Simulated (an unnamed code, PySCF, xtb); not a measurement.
Breaking the Si1–H2 bond in SiH2 (SMILES [SiH2]) (multiplicity 1 held, fragments rigid). Energies count from the point at 1.523 Å.
Geometry at that point (charge 0, multiplicity 1):
```xyz
3

Si     0.0142    -0.0009     0.1321
H     -0.1123    -1.0850    -0.9304
H     -0.0862     1.0971    -0.9190
```

```
level                                      energy at R = 4.874 Å (kcal/mol)  cost
-----------------------------------------  --------------------------------  ----
GFN2-xTB                                                              81.38     -
R-HF/3-21G                                                           154.39     -
R-HF/cc-pV(T+d)Z                                                     147.67     -
U-HF/cc-pV(T+d)Z                                                      60.41     -
R-PBE/cc-pV(T+d)Z                                                    101.45    ×1
U-PBE/cc-pV(T+d)Z                                                     76.19     -
R-r2SCAN/cc-pV(T+d)Z                                                 109.36    ×2
U-r2SCAN/cc-pV(T+d)Z                                                  77.04     -
R-B3LYP/cc-pV(T+d)Z                                                  110.88  ×0.8
U-B3LYP/cc-pV(T+d)Z                                                   78.73     -
R-wB97X-V/cc-pV(T+d)Z                                                139.64    ×2
U-wB97X-V/cc-pV(T+d)Z                                                 79.78     -
R-MP2/6-31G*                                                          97.65     -
R-MP2/cc-pV(T+d)Z                                                    112.40     -
U-MP2/cc-pV(T+d)Z                                                     72.00     -
R-SCS-MP2/cc-pV(T+d)Z                                                104.86     -
U-SCS-MP2/cc-pV(T+d)Z                                                 73.57     -
R-CCSD/cc-pV(T+d)Z                                                    87.51     -
U-CCSD/cc-pV(T+d)Z                                                    77.65     -
R-CCSD(T)/cc-pV(T+d)Z                                                 63.13    ×2
U-CCSD(T)/cc-pV(T+d)Z                                                 78.16     -
R-CCSDT/cc-pV(T+d)Z                                                   78.75     -
R-CCSDT(Q)/cc-pV(T+d)Z                                                77.59   ×30
CASSCF(2,2)/cc-pV(T+d)Z                                               69.64     -
SC-NEVPT2 on CASSCF(2,2)/cc-pV(T+d)Z                                  73.60     -
FIC-NEVPT4(SD) on CASSCF(2,2)/cc-pV(T+d)Z                             76.51     -
FIC-MRCISD on CASSCF(2,2)/cc-pV(T+d)Z                                 77.50     -
FIC-MRCISD+Q on CASSCF(2,2)/cc-pV(T+d)Z                               78.23     -
```

The rows run from 60.41 (U-HF/cc-pV(T+d)Z) to 154.39 kcal/mol (R-HF/3-21G). In cc-pV(T+d)Z the value moves U-HF 60.41, U-MP2 72.00, U-CCSD 77.65, U-CCSD(T) 78.16, a shift of 17.76 from U-HF to U-CCSD(T). The 4 U-functionals in cc-pV(T+d)Z without D3 or D4 span 3.59, from U-PBE to U-wB97X-V. At this stretch R-CCSD (87.51) ends too high and R-CCSD(T) (63.13) falls too low, against 77.59 from R-CCSDT(Q) and 78.23 from FIC-MRCISD+Q: both are failures of these methods on a closed-shell reference, not the bond's true energy.

Restricted levels (R-, RO-) in cc, def2 and unpolarised 6-31G sets keep to the state of the molecule at rest. Unrestricted levels (U-) break spin symmetry where that is lower. Active spaces are followed from a long bond inwards. Levels need not reach the same state.

Frozen-core correlation. Rows in 3-21G, 6-31G* carry no dispersion term and start afresh at each structure (6-31G* with six Cartesian d functions). MP2/6-31G* freezes PySCF's default core.

Doubts at one or more of the structures used: a restricted determinant that unrestricted orbitals would lower (R-HF/3-21G, R-HF/cc-pV(T+d)Z, R-PBE/cc-pV(T+d)Z, R-r2SCAN/cc-pV(T+d)Z, R-B3LYP/cc-pV(T+d)Z, R-wB97X-V/cc-pV(T+d)Z, R-MP2/6-31G*, R-MP2/cc-pV(T+d)Z, R-SCS-MP2/cc-pV(T+d)Z, R-CCSD/cc-pV(T+d)Z, R-CCSD(T)/cc-pV(T+d)Z, R-CCSDT/cc-pV(T+d)Z, R-CCSDT(Q)/cc-pV(T+d)Z); a spin-contaminated determinant (U-HF/cc-pV(T+d)Z, U-PBE/cc-pV(T+d)Z, U-r2SCAN/cc-pV(T+d)Z, U-B3LYP/cc-pV(T+d)Z, U-wB97X-V/cc-pV(T+d)Z, U-MP2/cc-pV(T+d)Z, U-SCS-MP2/cc-pV(T+d)Z, U-CCSD/cc-pV(T+d)Z, U-CCSD(T)/cc-pV(T+d)Z); other coupled-cluster roots lie near (R-CCSD/cc-pV(T+d)Z, R-CCSD(T)/cc-pV(T+d)Z, R-CCSDT/cc-pV(T+d)Z, R-CCSDT(Q)/cc-pV(T+d)Z); T1 above 0.05 (R-CCSD/cc-pV(T+d)Z, U-CCSD/cc-pV(T+d)Z, R-CCSD(T)/cc-pV(T+d)Z, U-CCSD(T)/cc-pV(T+d)Z, R-CCSDT/cc-pV(T+d)Z, R-CCSDT(Q)/cc-pV(T+d)Z).

Run with the unnamed code; PySCF for 3-21G rows, 6-31G* rows; xtb for the GFN methods. Each number belongs to the level named beside it. The GFN methods have no spin term and hold the electronic entropy of 300 K.

Costs are rough ratios of core time to R-PBE/cc-pV(T+d)Z (about 0.7 s over the structures, on one shared machine); a dash marks a level with no comparable run of its own.
